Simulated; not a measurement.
KH (rock salt, Fm-3m), the unnamed program at the PBE level (PAW), all energies at zero smearing, with the estimated change up to a 700 eV cutoff added, with one set of potentials and settings (totals compare only within such a set). Cell of 2 atoms (1 K, 1 H): -1554.059 eV.

```json
[
 {"element": "K", "reference phase": "Im-3m, 1 atoms in the cell", "E (eV/atom)": "-1537.7858"},
 {"element": "H", "reference phase": "Cmce, 4 atoms in the cell", "E (eV/atom)": "-15.8838"}
]
```

Formation energy per atom, worked out: (-1554.059 − 1×(-1537.7858) − 1×(-15.8838))/2 = -0.195 eV/atom (-19 kJ per mol of atoms), at 0 K, without zero-point energy or fitted corrections.

Measured, for comparison: ΔH_f (eV/atom) -0.30 [room temperature; 298 K; as given in CRC Handbook of Chemistry and Physics, Standard Thermodynamic Properties of Chemical Substances] against -0.19. The calculation is for a static lattice.

The workflow started from a Materials Project entry (that database holds measured and hypothetical structures alike); the Crystallography Open Database files this formula in space group No. 225, but the cells were not matched. Whether it is the stable phase at ambient conditions was not checked. Symmetry was held in the PBE relaxation; whether a distortion lowers the energy is not shown. The references are the lowest solids computed at this level, not always the standard phases (solids in place of the gases).

Potentials: the later of the program's two PAW sets.
